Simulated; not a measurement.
**[CF2]+ (SMILES F[C+]F): U-wB97X/cc-pVTZ**

What is the energy change on altering one bond length of [CF2]+ at U-wB97X/cc-pVTZ? 

The calculation is run with an electronic-structure code.

1 further run of the same task is left out (set aside as unsound or not needed).

## (1) Starting point

[CF2]+ has 3 atoms, charge +1, and is taken as a doublet. As SMILES, `F[C+]F`. The coordinates come from a PBE0-D4/def2-TZVP relaxation.

Bond lengths: F1–C2 1.214 Å, C2–F3 1.214 Å. Angles: F1–C2–F3 124.6°.

## (2) The energy at U-wB97X/cc-pVTZ

The input, molecule.yaml:

```yaml
crystal:
  periodic: [false, false, false]
  atoms:
    - {symbol: F, position_ang: [0.379110, 0.972980, 0.316190]}
    - {symbol: C, position_ang: [0.275710, -0.221360, 0.127270]}
    - {symbol: F, position_ang: [-0.654830, -0.751620, -0.443470]}
basis:
  gaussian:
    orbitals: cc-pVTZ
total_charge: 1
magnetization:
  spin_polarized: true
  initial_magnetization: 1
hamiltonian:
  xc: {name: wB97X}
accuracy: high
output: {orbitals: {seedname: orbitals}}
```

Started as:

```
dft run molecule.yaml --threads 1 --pin off --max-ram 3480MiB --events-out events.jsonl --progress --plain --runs-dir runs
```

Output:

```text
Warning: RAYON_NUM_THREADS=1 ignored (pool sized by the plan → 1); use --threads N
Functional definition: wB97X
  name "wB97X"
  parameter omega = 0.3/bohr
  parameter cx = 0.157706
  parameter cx1 = 0.726479
  parameter cx2 = 1.04760
  parameter cx3 = -5.70635
  parameter cx4 = 13.2794
  parameter css1 = -4.33879
  parameter css2 = 18.2308
  parameter css3 = -31.7430
  parameter css4 = 17.2901
  parameter cos1 = 2.37031
  parameter cos2 = -11.3995
  parameter cos3 = 6.58405
  parameter cos4 = -3.78132
  exchange = spin_sum(e_x_unif_sr(omega)*poly(b97_u_x, 1 - cx, cx1, cx2, cx3, cx4)) + cx*exact_x_sr(omega)
      + exact_x_lr(omega)
  correlation = spin_sum(e_c_pw_same_spin*poly(b97_u_same, 1, css1, css2, css3, css4))
      + integral(e_c_pw_opposite_spin*poly(b97_u_opposite, 1, cos1, cos2, cos3, cos4))
1443 factors; integrals over basis functions are off by at most 3.3e-9 eV
188 factors; integrals over basis functions are off by at most 1.6e-9 eV
mean field evaluation 1: about -6451.9193 eV, gradient 4.9e1 eV
mean field evaluation 2: about -6448.7948 eV, gradient 6.1e1 eV
mean field evaluation 4: about -6457.9169 eV, gradient 7.5e-1 eV
mean field evaluation 8: about -6458.0183 eV, gradient 8.3e-2 eV
mean field evaluation 16: about -6458.0185 eV, gradient 4.8e-4 eV
mean field -6458.01846348 eV, -237.3278011306 hartree, gradient 4.4e-8 eV, S^2 0.753165; 0 other end points of the search recorded, 0 dependent functions left out
reference -6458.01846240 eV, -237.3278010911 hartree; 12, 11 occupied and 78, 79 virtual orbitals, 1443 factors
Total energy: -6458.01846240 eV, -237.3278010911 hartree
```

Run time: 17 s. Hardware: 1 thread of Arm Neoverse V1, shared host; peak memory 0.42 GiB.

## (3) The distorted shape at the same level

The input, in.yaml:

```yaml
crystal:
  periodic: [false, false, false]
  atoms:
    - {symbol: F, position_ang: [1.123558, 1.397197, 0.772792]}
    - {symbol: C, position_ang: [1.020158, 0.202857, 0.583872]}
    - {symbol: F, position_ang: [-0.654830, -0.751620, -0.443470]}
basis:
  gaussian:
    orbitals: cc-pVTZ
total_charge: 1
magnetization:
  spin_polarized: true
  initial_magnetization: 1
hamiltonian:
  xc: {name: wB97X}
accuracy: high
output:
  orbitals: {seedname: orbitals}
```

Started as:

```
dft run in.yaml --threads 1 --pin off --max-ram 3480MiB --events-out events.jsonl --progress --plain --runs-dir runs
```

Output:

```text
Warning: RAYON_NUM_THREADS=1 ignored (pool sized by the plan → 1); use --threads N
[... 17 set-up lines as earlier in the session ...]
      + exact_x_lr(omega)
[... 1 set-up line as earlier in the session ...]
      + integral(e_c_pw_opposite_spin*poly(b97_u_opposite, 1, cos1, cos2, cos3, cos4))
1357 factors; integrals over basis functions are off by at most 3.6e-9 eV
209 factors; integrals over basis functions are off by at most 1.4e-9 eV
mean field evaluation 1: about -6435.0395 eV, gradient 6.7e1 eV
mean field evaluation 2: about -6181.5779 eV, gradient 2.0e2 eV
mean field evaluation 4: about -6452.0570 eV, gradient 2.4e1 eV
mean field evaluation 8: about -6454.4229 eV, gradient 4.6e-1 eV
mean field evaluation 16: about -6454.5267 eV, gradient 2.5e-1 eV
mean field evaluation 32: about -6454.5953 eV, gradient 2.1e-8 eV
mean field -6454.59531270 eV, -237.2020026597 hartree, gradient 4.0e-8 eV, S^2 0.753026; 3 other end points of the search recorded, 0 dependent functions left out
reference -6454.59531131 eV, -237.2020026089 hartree; 12, 11 occupied and 78, 79 virtual orbitals, 1357 factors
Total energy: -6454.59531131 eV, -237.2020026089 hartree
```

Run time: 43 s. Hardware: 1 thread of Arm Neoverse V1, shared host; peak memory 0.43 GiB.

## (4) Outcome

Level: U-wB97X/cc-pVTZ.

| quantity | value |
| --- | --- |
| first shape: total energy | -237.32780 Eh |
| first shape: HOMO energy (highest over α and β) | -21.54 eV |
| first shape: LUMO energy (lowest over α and β) | -10.86 eV |
| first shape: ⟨S²⟩ | 0.753 |
| distorted shape: total energy | -237.20200 Eh |
| distorted shape: HOMO energy (highest over α and β) | -21.30 eV |
| distorted shape: LUMO energy (lowest over α and β) | -10.81 eV |
| distorted shape: ⟨S²⟩ | 0.753 |
| energy change with the C2–F3 bond stretched from 1.214 to 2.185 Å | 3.423 eV |

**Reading.** With the C2–F3 bond stretched from 1.214 to 2.185 Å the energy rises by 3.42 eV (330 kJ/mol). The first shape isn't relaxed at this level, so the change isn't measured from a minimum.
